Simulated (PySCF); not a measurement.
Isomers of C4H8O2, mass 88.052 u with the commonest isotopes. Computed with PBE0-D3(BJ)/def2-SVP geometry optimisation, gas phase (PySCF 2.14.0). One conformer each, none proved a minimum here; rigid rotors.

Task: Order these by rotational constant C, smallest first.
A. `[CH3:1][C@H:2]1[CH2:3][O:4][CH2:5][O:6]1` with C1–C2–C3–O4 154°, C2–C3–O4–C5 -27°, C3–O4–C5–O6 8°, O4–C5–O6–C2 16°
B. `[CH3:1][CH2:2][C:3](=[O:4])[O:5][CH3:6]` with C1–C2–C3–O4 -4°, C2–C3–O5–C6 179° (methyl propanoate)
C. `[CH3:1][CH2:2][CH2:3][C:4](=[O:5])[OH:6]` with C1–C2–C3–C4 -177°, C2–C3–C4–O5 6°, C3–C4–O6–H -179° (butyric acid)
D. `[CH2:1]1[CH2:2][O:3][CH2:4][CH2:5][O:6]1` with O6–C1–C2–O3 -57°, C1–C2–O3–C4 57°, C2–O3–C4–C5 -57°, O3–C4–C5–O6 57°
E. `[CH3:1][CH:2]([CH3:3])[C:4](=[O:5])[OH:6]` with C1–C2–C4–O5 3°, C2–C4–O6–H 180° (isobutyric acid)
F. `[CH3:1][CH:2]([CH3:3])[O:4][CH:5]=[O:6]` with C1–C2–O4–C5 -84°, C2–O4–C5–O6 0° (isopropyl formate)
G. `[CH3:1][CH2:2][O:3][CH2:4][CH:5]=[O:6]` with C1–C2–O3–C4 178°, C2–O3–C4–C5 -77°, O3–C4–C5–O6 163°

Result: G (1506 MHz), C (1578 MHz), B (1825 MHz), F (2118 MHz), E (2184 MHz), A (2491 MHz), D (2777 MHz).

Task: Order these by out-of-plane moment Σ m c² = (Ia + Ib − Ic)/2, largest first.
A. `[CH3:1][CH:2]([CH3:3])[O:4][CH:5]=[O:6]` with C1–C2–O4–C5 -84°, C2–O4–C5–O6 0°
B. `[CH2:1]1[CH2:2][O:3][CH2:4][CH2:5][O:6]1` with O6–C1–C2–O3 -57°, C1–C2–O3–C4 57°, C2–O3–C4–C5 -57°, O3–C4–C5–O6 57°
C. `[CH3:1][CH:2]([CH3:3])[C:4](=[O:5])[OH:6]` with C1–C2–C4–O5 3°, C2–C4–O6–H 180°
D. `[CH3:1][CH2:2][O:3][CH2:4][CH:5]=[O:6]` with C1–C2–O3–C4 178°, C2–O3–C4–C5 -77°, O3–C4–C5–O6 163°
E. `[CH3:1][C@H:2]1[CH2:3][O:4][CH2:5][O:6]1` with C1–C2–C3–O4 154°, C2–C3–O4–C5 -27°, C3–O4–C5–O6 8°, O4–C5–O6–C2 16°
F. `[CH3:1][CH2:2][C:3](=[O:4])[O:5][CH3:6]` with C1–C2–C3–O4 -4°, C2–C3–O5–C6 179°

Result: A (19.93 u·Å²), C (13.88 u·Å²), D (12.87 u·Å²), B (11.31 u·Å²), E (9.55 u·Å²), F (4.76 u·Å²).

Task: Order these by rotational constant B, largest first.
A. `[CH2:1]1[CH2:2][O:3][CH2:4][O:5][CH2:6]1` with C6–C1–C2–O3 52°, C1–C2–O3–C4 -56°, C2–O3–C4–O5 61°, O3–C4–O5–C6 -60°
B. `[CH3:1][CH2:2][O:3][CH2:4][CH:5]=[O:6]` with C1–C2–O3–C4 178°, C2–O3–C4–C5 -77°, O3–C4–C5–O6 163°
C. `[CH3:1][CH:2]([CH3:3])[O:4][CH:5]=[O:6]` with C1–C2–O4–C5 -84°, C2–O4–C5–O6 0°
D. `[CH3:1][CH2:2][C:3](=[O:4])[O:5][CH3:6]` with C1–C2–C3–O4 -4°, C2–C3–O5–C6 179° (methyl propanoate)
E. `[CH3:1][C@H:2]1[CH2:3][O:4][CH2:5][O:6]1` with C1–C2–C3–O4 154°, C2–C3–O4–C5 -27°, C3–O4–C5–O6 8°, O4–C5–O6–C2 16° (4-methyl-1,3-dioxolane)
F. `[CH3:1][CH:2]([CH3:3])[C:4](=[O:5])[OH:6]` with C1–C2–C4–O5 3°, C2–C4–O6–H 180°
G. `[CH2:1]1[CH2:2][O:3][CH2:4][CH2:5][O:6]1` with O6–C1–C2–O3 -57°, C1–C2–O3–C4 57°, C2–O3–C4–C5 -57°, O3–C4–C5–O6 57° (1,4-dioxane)
H. `[CH3:1][CH2:2][CH2:3][C:4](=[O:5])[OH:6]` with C1–C2–C3–C4 -177°, C2–C3–C4–O5 6°, C3–C4–O6–H -179° (butyric acid)

Result: A (4871 MHz), G (4747 MHz), E (3309 MHz), F (3222 MHz), C (2526 MHz), D (2161 MHz), H (1842 MHz), B (1598 MHz).

```
      SMILES  point group  Ia (u·Å²)  Ib (u·Å²)  Ic (u·Å²)      κ  μa (D)  μb (D)  μc (D)
 CC(C)C(=O)O           C1     102.36     156.85     231.45  -0.25    0.33    1.48    0.50
   CC(C)OC=O           C1      78.38     200.09     238.61  -0.81    1.85    0.48    0.63
   CCC(=O)OC      near Cs      52.58     233.87     276.93  -0.91    0.52    1.59    0.01
   CCCC(=O)O      near Cs      55.45     274.40     320.27  -0.93    0.15    1.46    0.01
    C1COCCO1          C2h      98.14     106.46     181.97   0.66    0.00    0.00    0.00
     CCOCC=O           C1      45.20     316.18     335.64  -0.98    2.10    0.11    0.23
C[C@H]1COCO1           C1      69.24     152.71     202.85  -0.66    1.11    0.59    0.21
    C1COCOC1           Cs      99.86     103.76     181.24   0.83    0.02    1.54    1.22
```

Time and hardware: 8 timed runs behind this (PBE0-D3(BJ)/def2-SVP geometry optimisation; inputs of 14 atoms) took 21 to 79 s of wall time each (median 37 s), on one thread of various Intel Xeon processors (where recorded). Some hosts were shared, so the times are rough.
